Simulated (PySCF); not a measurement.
**One shape, several levels: C6H12 (2-hexene)**

Aim: a comparison of 6 runs (HF/STO-3G, HF/3-21G, CAM-B3LYP/6-31G*, M06-2X/6-31G*, M06-L/6-31G*, SCS-MP2/6-31G*) of C6H12 (2-hexene). Input form: a Python script.

The calculation is run with PySCF 2.14.0.

1 further run of the same task is left out (set aside as unsound or not needed).

## 1. The system as given

C6H12: 18 atoms, total charge 0, spin state singlet. SMILES: `C/C=C/CCC`. The shape is that of a GFN2-xTB optimisation. This is one conformer, not always the lowest.

Some bond lengths: C1–C2 1.493 Å, C2–C3 1.322 Å, C3–C4 1.495 Å, C4–C5 1.533 Å, C5–C6 1.523 Å, C1–H7 1.090 Å, C1–H8 1.090 Å, C1–H9 1.088 Å, C2–H10 1.083 Å, C3–H11 1.083 Å, C4–H12 1.094 Å, C4–H13 1.092 Å, C5–H14 1.092 Å, C5–H15 1.093 Å, C6–H16 1.088 Å, C6–H17 1.088 Å. Some angles: C1–C2–C3 124.9°, C2–C3–C4 124.9°, C3–C4–C5 111.6°, C4–C5–C6 111.8°, C1–C2–H10 115.3°, C3–C2–H10 119.8°, C2–C1–H7 110.2°, C2–C1–H8 110.3°, C2–C1–H9 111.0°, C2–C3–H11 119.8°.

## 2. The energy at HF/STO-3G (run 1)

File input.py:

```python
from pyscf import gto, scf

mol = gto.M(
    atom='''
C        0.394820       0.137400       2.830940
C       -0.090830      -0.435680       1.540880
C        0.618160      -0.496460       0.426770
C        0.129090      -1.060720      -0.868860
C        0.125150      -0.003660      -1.978870
C       -0.848160       1.129170      -1.678720
H       -0.263120       0.943160       3.156780
H        0.390890      -0.625630       3.609560
H        1.404460       0.528640       2.728860
H       -1.101660      -0.824060       1.557780
H        1.628590      -0.106560       0.408910
H        0.784830      -1.883060      -1.170840
H       -0.879300      -1.459810      -0.742490
H        1.132850       0.403080      -2.091020
H       -0.149420      -0.479060      -2.923420
H       -0.579120       1.622510      -0.747320
H       -1.861050       0.744220      -1.580240
H       -0.836190       1.866520      -2.478700
''',
    verbose=3,
    basis='sto-3g',
    max_memory=1860,
)

hf = scf.RHF(mol)
hf.conv_tol = 1e-10
hf.kernel()
if not hf.converged:
    hf = hf.newton().run(hf.mo_coeff, hf.mo_occ)

etot = hf.e_tot
print(f'total energy: {etot:.8f} hartree')
```

Run with:

```console
$ OMP_NUM_THREADS=1 python input.py
```

The log of the run:

```text
converged SCF energy = -231.403722237957
total energy: -231.40372224 hartree
```

It took 2 s on 1 thread of Intel Xeon at 2.70GHz, shared host; peak memory 0.1 GiB.

## 3. A single-point energy at HF/3-21G (run 2)

File input.py:

```python
# 2-hexene
from pyscf import gto

system = gto.Mole()
system.atom = '''
C    0.394820   0.137400   2.830940
C   -0.090830  -0.435680   1.540880
C    0.618160  -0.496460   0.426770
C    0.129090  -1.060720  -0.868860
C    0.125150  -0.003660  -1.978870
C   -0.848160   1.129170  -1.678720
H   -0.263120   0.943160   3.156780
H    0.390890  -0.625630   3.609560
H    1.404460   0.528640   2.728860
H   -1.101660  -0.824060   1.557780
H    1.628590  -0.106560   0.408910
H    0.784830  -1.883060  -1.170840
H   -0.879300  -1.459810  -0.742490
H    1.132850   0.403080  -2.091020
H   -0.149420  -0.479060  -2.923420
H   -0.579120   1.622510  -0.747320
H   -1.861050   0.744220  -1.580240
H   -0.836190   1.866520  -2.478700
'''
system.max_memory = 1860
system.spin = 0
system.verbose = 4
system.charge = 0
system.basis = '3-21g'
system.build()

mf = system.RHF()
mf.conv_tol = 1e-10
mf.kernel()
if not mf.converged:
    mf = mf.newton().run(mf.mo_coeff, mf.mo_occ)

energy = mf.e_tot
print(f'total energy: {energy:.8f} hartree')
```

Run with:

```console
$ OMP_NUM_THREADS=1 python input.py
```

The log of the run:

```text
PySCF version 2.14.0

[... 72 lines left out ...]
converged SCF energy = -232.883900093224
total energy: -232.88390009 hartree
```

It took 2.2 s on 1 thread of Intel Xeon at 2.70GHz, shared host; peak memory 0.15 GiB.

Run 3 isn't shown in full; the table further down has it.

## 4. A single-point energy at M06-2X/6-31G(d) (spherical functions) (run 4)

File job.py:

```python
from pyscf import gto, dft

mol = gto.M(
    atom=[
    ('C', (0.394820, 0.137400, 2.830940)),
    ('C', (-0.090830, -0.435680, 1.540880)),
    ('C', (0.618160, -0.496460, 0.426770)),
    ('C', (0.129090, -1.060720, -0.868860)),
    ('C', (0.125150, -0.003660, -1.978870)),
    ('C', (-0.848160, 1.129170, -1.678720)),
    ('H', (-0.263120, 0.943160, 3.156780)),
    ('H', (0.390890, -0.625630, 3.609560)),
    ('H', (1.404460, 0.528640, 2.728860)),
    ('H', (-1.101660, -0.824060, 1.557780)),
    ('H', (1.628590, -0.106560, 0.408910)),
    ('H', (0.784830, -1.883060, -1.170840)),
    ('H', (-0.879300, -1.459810, -0.742490)),
    ('H', (1.132850, 0.403080, -2.091020)),
    ('H', (-0.149420, -0.479060, -2.923420)),
    ('H', (-0.579120, 1.622510, -0.747320)),
    ('H', (-1.861050, 0.744220, -1.580240)),
    ('H', (-0.836190, 1.866520, -2.478700)),
],
    verbose=3,
    max_memory=1860,
    basis='6-31g*',
    spin=0,
)

myscf = dft.RKS(mol)
myscf.xc = 'm06-2x'
myscf.grids.level = 5
myscf.conv_tol = 1e-10
myscf.kernel()
if not myscf.converged:
    myscf = myscf.newton().run(myscf.mo_coeff, myscf.mo_occ)

e_final = myscf.e_tot
print('E = %.10f Eh' % e_final)
```

Run with:

```console
$ OMP_NUM_THREADS=1 python job.py
```

The log of the run:

```text
converged SCF energy = -235.714303436925
E = -235.7143034369 Eh
```

It took 1.7 min on 1 thread of Intel Xeon at 2.70GHz, shared host; peak memory 0.64 GiB.

Run 5 isn't shown in full; the table further down has it.

## 5. A single-point energy at SCS-MP2/6-31G(d) (spherical functions) (run 6)

File calc.py:

```python
# 2-hexene
from pyscf import gto, scf, mp

mol = gto.M(
    atom=[
    ('C', (0.394820, 0.137400, 2.830940)),
    ('C', (-0.090830, -0.435680, 1.540880)),
    ('C', (0.618160, -0.496460, 0.426770)),
    ('C', (0.129090, -1.060720, -0.868860)),
    ('C', (0.125150, -0.003660, -1.978870)),
    ('C', (-0.848160, 1.129170, -1.678720)),
    ('H', (-0.263120, 0.943160, 3.156780)),
    ('H', (0.390890, -0.625630, 3.609560)),
    ('H', (1.404460, 0.528640, 2.728860)),
    ('H', (-1.101660, -0.824060, 1.557780)),
    ('H', (1.628590, -0.106560, 0.408910)),
    ('H', (0.784830, -1.883060, -1.170840)),
    ('H', (-0.879300, -1.459810, -0.742490)),
    ('H', (1.132850, 0.403080, -2.091020)),
    ('H', (-0.149420, -0.479060, -2.923420)),
    ('H', (-0.579120, 1.622510, -0.747320)),
    ('H', (-1.861050, 0.744220, -1.580240)),
    ('H', (-0.836190, 1.866520, -2.478700)),
],
    verbose=3,
    max_memory=1860,
    basis='6-31g*',
)

myscf = scf.RHF(mol)
myscf.conv_tol = 1e-10
myscf.kernel()
if not myscf.converged:
    myscf = myscf.newton().run(myscf.mo_coeff, myscf.mo_occ)

pt = mp.MP2(myscf, frozen=6).run()
e_tot = myscf.e_tot + 1.2 * pt.e_corr_os + pt.e_corr_ss / 3
print('E(%s) = %.9f' % ('SCS-MP2', e_tot))
```

Run with:

```console
$ OMP_NUM_THREADS=1 python calc.py
```

The log of the run:

```text
converged SCF energy = -234.177015188219
E(RMP2) = -234.94872956306  E_corr = -0.77171437484154
E(SCS-RMP2) = -234.944465178068  E_corr = -0.767449989848986
E(SCS-MP2) = -234.944465178
```

It took 4.8 s on 1 thread of Intel Xeon at 2.70GHz, shared host; peak memory 0.33 GiB.

## 6. Overview of the runs

| run | level | integration grid | frozen core orbitals | energy (Eh) | dipole moment (D) of the reference | HOMO energy (eV) | LUMO energy (eV) | wall time |
| --- | --- | --- | --- | --- | --- | --- | --- | --- |
| 1 | HF/STO-3G | – | – | -231.403722 | 0.01 | -7.91 | 8.91 | 2 s |
| 2 | HF/3-21G | – | – | -232.883900 | 0.08 | -9.27 | 5.35 | 2.2 s |
| 3 | CAM-B3LYP/6-31G* (spherical functions) | 5 | – | -235.691565 | 0.09 | -7.97 | 2.46 | 1.9 min |
| 4 | M06-2X/6-31G* (spherical functions) | 5 | – | -235.714303 | 0.08 | -7.93 | 2.10 | 1.7 min |
| 5 | M06-L/6-31G* (spherical functions) | 5 | – | -235.799225 | 0.07 | -5.75 | 0.32 | 1.7 min |
| 6 | SCS-MP2/6-31G* (spherical functions) | – | 6 | -234.944465 | 0.07 | -9.22 | 5.29 | 4.8 s |

## 7. Outcome

| quantity | value |
| --- | --- |
| run 6: total energy | -234.94447 Eh |
| run 6: dipole moment (Hartree–Fock density) | 0.07 D |
| run 6: HOMO energy (Hartree–Fock orbitals) | -9.22 eV |
| run 6: LUMO energy (Hartree–Fock orbitals) | 5.29 eV |
| run 6: HOMO–LUMO gap (Hartree–Fock orbitals) | 14.51 eV |
| run 6: correlation energy (6 core orbitals frozen) | -767.4 mEh |

What this shows: Over runs 1, 2, 3, 4, 5 the dipole moment (its size) runs from 0.01 D (HF/STO-3G) to 0.09 D (CAM-B3LYP/6-31G*). The two ends differ in method and basis. Over runs 1, 2, 3, 4, 5 the HOMO–LUMO gap runs from 6.07 eV (M06-L/6-31G*) to 16.81 eV (HF/STO-3G). Totals of different functionals can't be ranked against each other. In run 1 the basis is minimal, so the values are rough. All runs together took 5.4 min, the longest 1.9 min.
